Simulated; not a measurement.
`CC(C)N` + `C=C=C=N` → `CC=C=C=N` + `CCN`  (formal exchange of groups at a C–C bond)

Isolated molecules relaxed with PBE0-D4/def2-TZVP; ΔE leaves out vibrations. CCSD(T)/CBS is the MP2 limit (def2-TZVPP, def2-QZVPP) plus CCSD(T) − MP2 in def2-TZVPP, frozen cores. Functionals use def2-TZVPP. One conformer a species, not always the lowest.

```csv
level,ΔE (kcal/mol),difference from CCSD(T)/CBS
LDA (SPW92),-2.0,-1.4
revPBE-D4,-2.0,-1.4
r2SCANh-D4,-2.0,-1.4
r2SCAN0-D4,-1.9,-1.3
CAM-B3LYP-D4,-1.6,-1.0
ωB97X-V,-1.2,-0.6
B2PLYP,-2.0,-1.4
PBE-QIDH,-1.8,-1.2
revPBE,-3.7,-3.1
BHLYP,-2.2,-1.6
LC-ωPBE,-2.0,-1.4
RPA@PBE/def2-TZVPP,0.0,0.6
HF/def2-SVP,-2.2,-1.6
MP2/def2-TZVPP,-1.0,-0.4
SCS-MP2/def2-TZVPP,-1.0,-0.4
CCSD/CBS(def2),-0.6,0.0
CCSD(T)/CBS,-0.6,0
```

Largest T1 diagnostic among the species: 0.016.

In def2-TZVPP, CCSD(T) changes the Hartree–Fock value by +1.6 kcal/mol (the triples alone add +0.0 kcal/mol) and MP2 changes it by +1.1 kcal/mol. From BLYP to BHLYP (50 % exact exchange), in def2-TZVPP and without D4, ΔE moves by +1.1 kcal/mol.

CCSD(T)/CBS has its own doubt, a few kJ/mol and more with outer-core shells, so smaller differences from it don't rank the levels.

Wall times of runs on species here (7 to 13 atoms): revPBE-D4/def2-TZVPP single point (4 runs), 0.9 to 2.6 s each; PBE0-D4/def2-TZVP vibrational analysis (4 runs), 47 s to 2.9 min each. They ran on 2 to 4 threads of Arm Neoverse V1 or Arm Neoverse V2 (where recorded). Some hosts were shared with other jobs. The program was a development build.
